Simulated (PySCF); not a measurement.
Geometries of 3 isomers of C6H10, from PBE0-D3(BJ)/def2-SVP geometry optimisation, gas phase (PySCF 2.14.0). One conformer each, no zero-point energy, no frequencies.

Question: Which is lowest in electronic energy at this level?
A.
```xyz
16
angstrom
C      3.286    0.176   -0.177
C      2.188   -0.066    0.492
C      1.085   -0.298    1.159
C     -0.247    0.340    0.879
C     -1.296   -0.663    0.399
C     -2.656   -0.029    0.156
H      3.983    0.962    0.134
H      3.548   -0.403   -1.070
H      1.123   -1.036    1.973
H     -0.612    0.827    1.802
H     -0.124    1.140    0.132
H     -0.931   -1.143   -0.524
H     -1.388   -1.474    1.143
H     -3.389   -0.769   -0.200
H     -3.059    0.421    1.078
H     -2.596    0.770   -0.600
```
B.
```xyz
16
angstrom
C      1.774   -0.288   -0.022
C      0.681   -0.413    1.062
C     -0.318    0.111    0.034
C      0.822    0.598   -0.856
C     -1.527   -0.629   -0.443
C     -1.671    0.702    0.246
H      1.971   -1.251   -0.515
H      2.737    0.150    0.280
H      0.831    0.295    1.894
H      0.493   -1.414    1.481
H      1.024    1.673   -0.721
H      0.745    0.386   -1.933
H     -1.710   -0.673   -1.521
H     -1.828   -1.528    0.104
H     -1.952    1.568   -0.360
H     -2.071    0.715    1.264
```
C.
```xyz
16
angstrom
C      2.554    0.012    0.094
C      1.259    0.688    0.404
C      0.056    0.224    0.064
C     -1.357    0.729    0.268
C     -1.878   -0.529   -0.473
C     -0.419   -1.013   -0.673
H      3.210    0.657   -0.516
H      3.117   -0.223    1.014
H      2.400   -0.928   -0.456
H      1.308    1.638    0.952
H     -1.581    1.688   -0.227
H     -1.671    0.814    1.321
H     -2.499   -1.196    0.141
H     -2.421   -0.319   -1.406
H     -0.172   -1.969   -0.184
H     -0.090   -1.081   -1.723
```

Answer: C. That is ethylidenecyclobutane, `CC=C1CCC1`, 3.9 kcal/mol below the next.

| SMILES | atoms numbered as above | E (Eh) | relative (kcal/mol) | relative (kJ/mol) | dipole (D) |
| --- | --- | --- | --- | --- | --- |
| CC=C1CCC1 | [CH3:1][CH:2]=[C:3]1[CH2:4][CH2:5][CH2:6]1 | -234.16828 | 0.0 | 0.0 | 0.16 |
| C1CC2(C1)CC2 | [CH2:1]1[CH2:2][C:3]2([CH2:4]1)[CH2:5][CH2:6]2 | -234.16206 | 3.9 | 16.3 | 0.14 |
| C=C=CCCC | [CH2:1]=[C:2]=[CH:3][CH2:4][CH2:5][CH3:6] | -234.14848 | 12.4 | 52.0 | 0.47 |

As drawn, the lowest has a four-membered ring, which the highest lacks; the highest has cumulated double bonds, which the lowest lacks.

Timing: 3 timed runs behind this (PBE0-D3(BJ)/def2-SVP geometry optimisation; inputs of 16 atoms) needed 22 to 75 s of wall time each, on one thread of Arm Neoverse V1 (where recorded). Some hosts were shared with other jobs, which can slow a run.
